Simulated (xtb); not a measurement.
Species: C$_{2}$H$_{4}$O, SMILES `CC=O` (charge 0, multiplicity 1).

### Question
Give a relaxed geometry from GFN2-xTB run with xtb 6.7.1.

### Answer
Several could match; the one computed here: the end point of this relaxation (other conformers can exist; outside a Z-matrix the atoms follow the SMILES, hydrogens last).
Z-matrix (Å, degrees):
```
C
H 1 1.0866
H 1 1.0886 2 109.97
H 1 1.0886 2 109.96 3 -118.37
C 1 1.4953 2 110.88 3 120.82
O 5 1.1974 1 125.68 2 0.00
H 5 1.1095 6 120.97 1 180.00
```
